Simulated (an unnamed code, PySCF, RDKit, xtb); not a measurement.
# Which structure has the formula CH3BF−?, part 2 of 2

Only the formula CH3BF− is given (charge -1). Aim: find the structure of lowest free energy at 200 K, then its properties.

xtb, the unnamed code and PySCF; isolated molecules. The steps go on from the part before.

### 13 Frequencies after a tight-binding relaxation (GFN2-xTB)

File start.xyz:

```xyz
6
c210a
C      0.105151    -0.250524    -0.159936
B     -0.696993    -0.778092     0.931175
F     -1.466420     0.041084     1.803445
H      0.691232    -0.905004    -0.819905
H      0.185796     0.820305    -0.403777
H     -0.807608    -1.971593     1.228705
```

On the command line:

```
$ xtb start.xyz --gfn 2 --ohess tight --chrg -1
```

Standard output, cut to the lines that bear on the results:

```text
* xtb version 6.7.1
[...]
          :  # basis functions                  15          :
[...]
          :  # electrons                        18          :
[...]
          :  Hamiltonian                  GFN2-xTB          :
[...]
          :  net charge                         -1          :
          :  unpaired electrons                  0          :
[...]
   *** convergence criteria satisfied after 11 iterations ***
[...]
   *** GEOMETRY OPTIMIZATION CONVERGED AFTER 7 ITERATIONS ***
[...]
   *** convergence criteria satisfied after 3 iterations ***
[...]
         ::                     SUMMARY                     ::
         :::::::::::::::::::::::::::::::::::::::::::::::::::::
         :: total energy              -9.826621220365 Eh    ::
         :: gradient norm              0.000631567987 Eh/a0 ::
         :: HOMO-LUMO gap              5.354316908178 eV    ::
         ::.................................................::
         :: SCC energy                -9.906965177905 Eh    ::
         :: -> isotropic ES            0.187917181347 Eh    ::
         :: -> anisotropic ES          0.010947678829 Eh    ::
         :: -> anisotropic XC         -0.000534887245 Eh    ::
         :: -> dispersion             -0.002653666717 Eh    ::
         :: repulsion energy           0.080343957540 Eh    ::
         :: add. restraining           0.000000000000 Eh    ::
         :: total charge              -1.000000000000 e     ::
         :::::::::::::::::::::::::::::::::::::::::::::::::::::
[...]
         9        2.0000           -0.0757204              -2.0605 (HOMO)
        10                          0.1210471               3.2939 (LUMO)
[...]
     #   Z          covCN         q      C6AA      α(0)
     1   6          2.756    -0.299    36.296     9.866
     2   5          2.545     0.267    18.505     7.398
     3   9          0.718    -0.477    14.536     4.502
     4   1          0.924    -0.120     6.314     3.930
     5   1          0.924    -0.105     5.727     3.742
     6   1          0.919    -0.267    17.557     6.553
[...]
          | TOTAL ENERGY               -9.826621220365 Eh   |
          | TOTAL ENTHALPY             -9.785241445462 Eh   |
          | TOTAL FREE ENERGY          -9.814618138887 Eh   |
          | GRADIENT NORM               0.000631557681 Eh/α |
[...]
```

### 14 Electronic excitations (TD-PBE0/def2-SVPD)

An in-house driver calls PySCF's response routines at TD-PBE0/def2-SVPD; it has no typed input.

Standard output:

```text
coarse grid: 5120 points
cycle   1  E = -164.2328935532  dE =  1.269e-02  |g| = 6.191e-01  |ddm| = 2.845e+00
cycle   2  E = -164.1615124610  dE =  7.138e-02  |g| = 8.592e-01  |ddm| = 1.585e+00
cycle   3  E = -164.3360367457  dE = -1.745e-01  |g| = 4.890e-02  |ddm| = 9.122e-01
cycle   4  E = -164.3365510251  dE = -5.143e-04  |g| = 2.615e-02  |ddm| = 8.871e-02
cycle   5  E = -164.3367151294  dE = -1.641e-04  |g| = 5.146e-03  |ddm| = 2.892e-02
cycle   6  E = -164.3367205873  dE = -5.458e-06  |g| = 2.579e-03  |ddm| = 7.604e-03
final grid: 50136 points
cycle   7  E = -164.3573138351  dE = -8.730e-06  |g| = 6.570e-03  |ddm| = 3.225e-02
cycle   8  E = -164.3572971427  dE =  1.669e-05  |g| = 1.014e-02  |ddm| = 1.718e-02
cycle   9  E = -164.3573258452  dE = -2.870e-05  |g| = 6.299e-04  |ddm| = 1.014e-02
cycle  10  E = -164.3573259210  dE = -7.582e-08  |g| = 1.586e-04  |ddm| = 6.375e-04
cycle  11  E = -164.3573259250  dE = -4.021e-09  |g| = 5.250e-05  |ddm| = 2.342e-04
cycle  12  E = -164.3573259256  dE = -6.476e-10  |g| = 1.120e-05  |ddm| = 9.352e-05
converged SCF energy = -164.3573259256

Static polarisability (au): isotropic 44.915, principal 40.132 41.461 53.151

Singlet excitations
state   eV       nm        f      main configurations
  1   3.6677    338.0   0.04681   H->L 0.98
  2   4.4937    275.9   0.02120   H->L+1 0.98
  3   5.4282    228.4   0.00004   H->L+3 0.94
  4   5.8839    210.7   0.23171   H->L+2 0.95
  5   6.0765    204.0   0.00012   H->L+4 0.83
  6   6.4484    192.3   0.09974   H->L+5 0.91
  7   6.5968    187.9   0.00409   H->L+6 0.94
  8   6.6972    185.1   0.00028   H-1->L 0.96

Triplet excitations (Tamm-Dancoff, eV): 3.5253 4.0581 4.3622
```

The roots found:

| excited state | energy (eV) | strength |
| --- | --- | --- |
| 1 | 3.668 | 0.0468 |
| 2 | 4.494 | 0.0212 |
| 3 | 5.428 | 0.0000 |
| 4 | 5.884 | 0.2317 |
| 5 | 6.077 | 0.0001 |
| 6 | 6.448 | 0.0997 |
| 7 | 6.597 | 0.0041 |
| 8 | 6.697 | 0.0003 |

### 15 NMR shieldings (GIAO PBE0/pcSseg-1)

An in-house driver calls PySCF's response routines at GIAO PBE0/pcSseg-1; it has no typed input.

Standard output:

```text
coarse grid: 5120 points
cycle   1  E = -164.3276452611  dE =  3.571e-02  |g| = 6.570e-01  |ddm| = 1.943e+00
cycle   2  E = -164.2813355140  dE =  4.631e-02  |g| = 8.391e-01  |ddm| = 1.595e+00
cycle   3  E = -164.4319227476  dE = -1.506e-01  |g| = 5.820e-02  |ddm| = 8.808e-01
cycle   4  E = -164.4328693639  dE = -9.466e-04  |g| = 2.386e-02  |ddm| = 8.232e-02
cycle   5  E = -164.4330276768  dE = -1.583e-04  |g| = 6.815e-03  |ddm| = 2.453e-02
cycle   6  E = -164.4330349195  dE = -7.243e-06  |g| = 2.635e-03  |ddm| = 6.985e-03
final grid: 50136 points
cycle   7  E = -164.4534033843  dE = -1.412e-05  |g| = 5.129e-03  |ddm| = 1.230e-02
cycle   8  E = -164.4534005142  dE =  2.870e-06  |g| = 6.957e-03  |ddm| = 1.055e-02
cycle   9  E = -164.4534076208  dE = -7.107e-06  |g| = 5.706e-04  |ddm| = 5.598e-03
cycle  10  E = -164.4534076962  dE = -7.537e-08  |g| = 1.335e-04  |ddm| = 5.617e-04
cycle  11  E = -164.4534076999  dE = -3.754e-09  |g| = 6.549e-05  |ddm| = 1.517e-04
cycle  12  E = -164.4534077011  dE = -1.227e-09  |g| = 6.244e-06  |ddm| = 6.020e-05
cycle  13  E = -164.4534077012  dE = -1.074e-11  |g| = 6.626e-07  |ddm| = 6.822e-06
converged SCF energy = -164.4534077012

GIAO shielding tensors (ppm)
atom      isotropic    diamagn.    paramagn.     s11        s22        s33       span
  0 C      136.304     256.290    -119.986     49.245    170.772    188.895    139.650
  1 B       68.753     191.528    -122.775     10.816     84.606    110.836    100.020
  2 F      332.328     473.022    -140.694    242.282    302.618    452.084    209.802
  3 H       30.306      32.743      -2.437     28.335     29.188     33.394      5.059
  4 H       29.894      33.178      -3.284     26.417     28.533     34.731      8.314
  5 H       27.043      30.192      -3.149     25.361     26.839     28.928      3.567
```

Isotropic shieldings (absolute, not shifts):

| atoms | shielding (ppm) |
| --- | --- |
| C1 | 136.3 |
| B2 | 68.8 |
| F3 | 332.3 |
| H4 | 30.31 |
| H5 | 29.89 |
| H6 | 27.04 |

### 16 One electron fewer at the same geometry (PBE0/def2-TZVPD)

File input.yaml:

```yaml
crystal:
  periodic: [false, false, false]
  atoms:
    - symbol: C
      position_ang: [0.105151, -0.250524, -0.159936]
    - symbol: B
      position_ang: [-0.696993, -0.778092, 0.931175]
    - symbol: F
      position_ang: [-1.466420, 0.041084, 1.803445]
    - symbol: H
      position_ang: [0.691232, -0.905004, -0.819905]
    - symbol: H
      position_ang: [0.185796, 0.820305, -0.403777]
    - symbol: H
      position_ang: [-0.807608, -1.971593, 1.228705]
basis:
  gaussian:
    orbitals: def2-TZVPD
magnetization:
  spin_polarized: true
  initial_magnetization: 1
hamiltonian:
  xc: {name: PBE0}
```

On the command line:

```
$ dft run input.yaml --threads 2 --pin off --max-ram 4350MiB --events-out events.jsonl --progress --plain --runs-dir runs
```

Standard output:

```text
Warning: RAYON_NUM_THREADS=2 ignored (pool sized by the plan → 2); use --threads N
[... 2 set-up lines as earlier in the session ...]
  parameter a = 0.25
  parameter kappa = 0.804
  parameter beta = 0.06672455060314922
  exchange = (1 - a)*pbe_x(kappa = kappa, mu = beta*pi^2/3) + a*exact_x
  correlation = pbe_c(beta = beta)
689 factors; their error is unknown
mean field evaluation 1: about -4472.5852 eV, gradient 2.7e1 eV
mean field evaluation 2: about -4472.4249 eV, gradient 2.9e1 eV
mean field evaluation 4: about -4475.5523 eV, gradient 1.4e0 eV
mean field evaluation 8: about -4475.5579 eV, gradient 2.3e-1 eV
mean field evaluation 16: about -4475.5581 eV, gradient 3.2e-5 eV
mean field -4475.55808908 eV, -164.4737261313 hartree, gradient 3.2e-5 eV, S^2 0.753457; 0 other end points of the search recorded, 0 dependent functions left out
reference -4475.55812490 eV, -164.4737274478 hartree; 12, 11 occupied and 129, 130 virtual orbitals, 689 factors
Total energy: -4475.55812490 eV, -164.4737274478 hartree
```

Run time: 1.7 s. Hardware: 2 threads of Arm Neoverse V2, shared host.

Difference from the parent: 1.86 eV.

### 17 The triplet at the same geometry (PBE0/def2-TZVPD)

File input.yaml:

```yaml
crystal:
  periodic: [false, false, false]
  atoms:
    - {symbol: C, position_ang: [0.105151, -0.250524, -0.159936]}
    - {symbol: B, position_ang: [-0.696993, -0.778092, 0.931175]}
    - {symbol: F, position_ang: [-1.466420, 0.041084, 1.803445]}
    - {symbol: H, position_ang: [0.691232, -0.905004, -0.819905]}
    - {symbol: H, position_ang: [0.185796, 0.820305, -0.403777]}
    - {symbol: H, position_ang: [-0.807608, -1.971593, 1.228705]}
basis:
  gaussian: {orbitals: def2-TZVPD}
total_charge: -1
magnetization: {spin_polarized: true, initial_magnetization: 2}
hamiltonian: {xc: {name: PBE0}}
```

On the command line:

```
$ dft run input.yaml --threads 2 --pin off --max-ram 4350MiB --events-out events.jsonl --progress --plain --runs-dir runs
```

Standard output, cut to the lines that bear on the results:

```text
Warning: RAYON_NUM_THREADS=2 ignored (pool sized by the plan → 2); use --threads N
[... 2 set-up lines as earlier in the session ...]
[...]
689 factors; their error is unknown
[...]
a density is far from that of the atoms, so the factors are made again for it
994 factors; integrals over basis functions are off by at most 1.0e-3 eV
mean field -4474.61216742 eV, -164.4389641516 hartree, gradient 2.2e-5 eV, S^2 2.003353; 0 other end points of the search recorded, 0 dependent functions left out
reference -4474.61219482 eV, -164.4389651586 hartree; 13, 11 occupied and 128, 130 virtual orbitals, 994 factors
Total energy: -4474.61219482 eV, -164.4389651586 hartree
```

Run time: 7.2 s. Hardware: 2 threads of Arm Neoverse V2, shared host.

It lies 2.81 eV above the singlet.

### 18 Stability of the closed-shell solution (PBE0/def2-SVP)

File run.py:

```python
from pyscf import gto, dft

mol = gto.M(
    atom='''
C        0.105151      -0.250524      -0.159936
B       -0.696993      -0.778092       0.931175
F       -1.466420       0.041084       1.803445
H        0.691232      -0.905004      -0.819905
H        0.185796       0.820305      -0.403777
H       -0.807608      -1.971593       1.228705
''',
    verbose=3,
    charge=-1,
    max_memory=3100,
    basis='def2-svp',
)

mf = dft.RKS(mol, xc='pbe0')
mf = mf.density_fit(auxbasis='def2-universal-jkfit')
mf.grids.level = 3
mf.max_cycle = 100
mf.kernel()
if not mf.converged:
    mf = mf.newton().run(mf.mo_coeff, mf.mo_occ)

e_tot = mf.e_tot
print('Final energy', e_tot)
mo_i, mo_e, stable_i, stable_e = mf.stability(internal=True, external=True, return_status=True)
print('stable: internal', stable_i, 'external', stable_e)
```

On the command line:

```
$ OMP_NUM_THREADS=2 python run.py
```

Standard output:

```text
converged SCF energy = -164.33559748221
Final energy -164.33559748221035
<class 'pyscf.df.df_jk.DFRKS'> wavefunction is stable in the internal stability analysis
<class 'pyscf.df.df_jk.DFRKS'> wavefunction is stable in the real -> complex stability analysis
<class 'pyscf.df.df_jk.DFRKS'> wavefunction is stable in the RHF/RKS -> UHF/UKS stability analysis
stable: internal True external True
```

### 19 Summary of results

This closing draws on all 2 parts.

| quantity | value |
| --- | --- |
| lowest structure found | C=[BH-]F, singlet, Cs |
| next finalist | [BH2-]=CF, singlet, 44.0 kcal/mol higher in G |
| share at equilibrium, among the finalists | 100.0 % |
| funnel | 14 starts, 6 minima at GFN2-xTB, 7 screening runs, 3 relaxed, 3 ranked |
| harmonic wavenumbers, lowest and highest (r2SCAN-D4/def2-SVPD) | 380 and 3125 cm⁻¹ |
| rotational constants, same geometry | 1.983, 0.3015, 0.2617 cm⁻¹ |
| HOMO energy (PBE0/def2-TZVPD) | 0.21 eV |
| LUMO energy (PBE0/def2-TZVPD) | 4.11 eV |
| HOMO–LUMO gap (to an unbound level, set by the basis) (PBE0/def2-TZVPD) | 3.90 eV |
| lowest excitation (TD-PBE0/def2-SVPD) | 3.67 eV (f = 0.047) |
| strongest of the states computed, same level | 5.88 eV (f = 0.232) |
| lowest triplet excitation, same level, Tamm-Dancoff | 3.53 eV |
| vertical detachment energy | 1.86 eV |
| vertical triplet less singlet | +2.81 eV |

In words: The search ends on `C=[BH-]F`. Among the finalists first place is clear (44.0 kcal/mol); structures outside the list aren't covered. HF/STO-3G, r2SCAN-D4/def2-SVPD, r2SCAN-D4/def2-SVPD, relaxed, HF/def2-TZVPPD and MP2/def2-TZVPPD already put its bonding pattern lowest among the structures in one piece. In an anion, excitations above the detachment energy lie in the continuum and hang on the basis, so they needn't be bound states. The search is not exhaustive (a finite list of starts, one conformer a finalist), so a lower isomer can't be ruled out. Patterns outside the rules of the enumeration were met only by chance.
